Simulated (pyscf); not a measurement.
HO–As(OH)–OH → water (H₂O) + O=As–OH, an elimination (singlet surface; As–O, H–O broken, H–O formed). Structures and frequencies: ωB97X-D3(BJ)/def2-SVP in PySCF. Correlated levels are frozen-core, on RHF or UHF. ΔMP2 is the change of the MP2 total energy from the triple- to the quadruple-zeta basis. Energies in kcal/mol from the reactant's lowest minimum found.

Small-basis levels: PySCF, no dispersion term, spherical d functions. AM1 to PM7: differences of heats of formation from MOPAC. Cost: rough CPU time at the saddle relative to B3LYP/6-31G*+LANL2DZ, from one job on a shared machine.

```
level                                barrier  reaction energy        cost
--------------------------------  ----------  ---------------  ----------
HF/6-31G*+LANL2DZ                       47.6            +40.6         0.1
SVWN5/6-31G*+LANL2DZ                    21.1            +39.5         1.0
PBE/6-31G*+LANL2DZ                      23.9            +28.7           1
B3LYP/3-21G                             24.1            +43.6         0.9
B3LYP/6-31G*+LANL2DZ              (withheld)            +30.5           1
B3LYP/6-311+G**+LANL2DZ           (withheld)            +25.5           1
PBE/def2-SVP                            23.8            +29.2           2
B3LYP/def2-SVP                          29.7            +30.1           1
PM3                                     55.5            +49.3           –
CCSD(T)/def2-TZVPP + ΔMP2(QZVPP)  (withheld)            +28.8           –
```

Q: Fill in the missing entries.

A: 
- B3LYP/6-31G*+LANL2DZ, barrier: 30.2
- B3LYP/6-311+G**+LANL2DZ, barrier: 32.9
- CCSD(T)/def2-TZVPP + ΔMP2(QZVPP), barrier: 34.1

Against the last row the barrier runs from -13.0 (SVWN5/6-31G*+LANL2DZ) to +21.4 kcal/mol (PM3). At SVWN5/6-31G*+LANL2DZ, PBE/6-31G*+LANL2DZ, B3LYP/3-21G, B3LYP/6-31G*+LANL2DZ, PBE/def2-SVP, B3LYP/def2-SVP this geometry lies under the separated products. That alone doesn't rule out a barrier, since a bound adduct lies between the saddle and the separated products. Each entry is a single point on another level's saddle. CCSD(T)/def2-TZVPP + ΔMP2(QZVPP) has limits of its own. On the product side the descent ends in a bound adduct, 9.0 kcal/mol under the separated species and 9.8 kcal/mol under the saddle at ωB97X-D3(BJ)/def2-TZVP. This is the saddle that the search found; another between the same sides may lie lower. The CCSD(T) − MP2 part came from the unnamed code, without density fitting, on the same reference. The frozen core leaves the outer d or s,p core shells of the metals and heavy elements correlated in the MP2 and CC values, and def2-TZVPP describes them poorly, which can shift differences by a few kcal/mol. In the def2 sets elements up to Kr have no core potential.
